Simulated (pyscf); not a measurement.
## Water loss followed by H• addition, over one saddle: HO–Ge(OH)(OH)–OH (SMILES [OH][Ge]([OH])([OH])[OH]) + H• (SMILES [H]) -> H₂O (SMILES O) + •O–GeH(OH)–OH (SMILES [O][GeH]([OH])[OH])

Gas phase, doublet surface, charge 0. Bonds broken: O1–Ge2, O3–H7. Bonds formed: O1–H7, Ge2–H10. PySCF, gas phase, ωB97X-D3(BJ)/def2-SVP geometries.

Transition state (Å):

```xyz
10

O      0.9035     1.2324    -1.0982
Ge    -0.6669     0.1608    -0.4441
O      0.6129    -0.8083     0.0523
O     -1.6345    -0.0936    -1.8790
O     -1.6686     1.1616     0.5889
H      1.0349     1.2140    -2.0575
H      1.2701     0.2893    -0.6352
H     -2.4757     0.3794    -1.8365
H     -1.2965     1.2668     1.4737
H     -2.2438    -2.3182     0.9567
```

One imaginary mode, 833i cm⁻¹; descent along it reached the two sides named, in the forms told below. At the saddle the H atom (H10) is still 3.3 Å from Ge and hardly takes part: the barrier is essentially that of water loss from Ge(OH)₄, and H• binds to Ge only later on the descent.

```csv
bond,change,reactant side (Å),saddle,product side
O1–Ge2,breaks,1.757,2.011,2.9
O3–H7,breaks,0.964,1.452,2.169
O1–H7,forms,2.8,1.113,0.969
Ge2–H10,forms,3.8,3.3,1.521
```

Electronic energies relative to the separated reactants (kcal/mol):

```
level                   barrier  reaction energy  reverse barrier
----------------------  -------  ---------------  ---------------
ωB97X-D3(BJ)/def2-TZVP     47.9            +23.0             24.9
PBE/def2-TZVP              39.0            +22.6             16.4
r²SCAN/def2-TZVP           43.4            +21.8             21.6
B3LYP-D3(BJ)/def2-TZVP     44.8            +18.7             26.1
PBE0-D3(BJ)/def2-TZVP      45.0            +22.9             22.1
ωB97M-D3(BJ)/def2-TZVP     47.2            +22.3             24.9
HF/def2-TZVP               63.3            +12.5             50.8
```

With ωB97M-D3(BJ)/def2-TZVP energies and thermal terms (ideal gas, 1 atm, RRHO with modes under 100 cm⁻¹ raised to 100, one conformer, R ln 2 for chiral ones without a mode under 150 cm⁻¹), in kcal/mol. ΔG‡ counts the entropy lost in holding the idle H• near Ge(OH)₄, which water loss alone doesn't need, so ΔG‡ and its rise with temperature overstate the free-energy barrier of water loss itself:

```json
[
 {"T (K)": "298", "ΔH‡": "45.4", "ΔG‡": "50.9", "ΔH": "+24.3", "ΔG": "+20.5"},
 {"T (K)": "600", "ΔH‡": "44.8", "ΔG‡": "56.7", "ΔH": "+22.9", "ΔG": "+17.2"},
 {"T (K)": "900", "ΔH‡": "44.4", "ΔG‡": "62.8", "ΔH": "+21.5", "ΔG": "+14.6"},
 {"T (K)": "1200", "ΔH‡": "44.2", "ΔG‡": "68.9", "ΔH": "+20.3", "ΔG": "+12.5"}
]
```

On the product side the descent ends in a bound adduct (not fully relaxed), 9.6 kcal/mol under the separated species and 34.5 kcal/mol under the saddle at ωB97X-D3(BJ)/def2-TZVP. This saddle turned up in a search for another step; its sides and bond changes are read from the two ends of the descent. The same reactants have a lower exit, to HO–Ge•(OH)–OH + H₂O (barrier +19.0 kcal/mol at ωB97M-D3(BJ)/def2-TZVP, against +47.2 kcal/mol here). •O–GeH(OH)–OH lies 35.2 kcal/mol over its isomer HO–Ge•(OH)–OH (electronic energy, ωB97M-D3(BJ)/def2-TZVP). This is the saddle that the search found; another between the same sides may lie lower. Elements up to Kr have no core potential and no relativistic terms here.
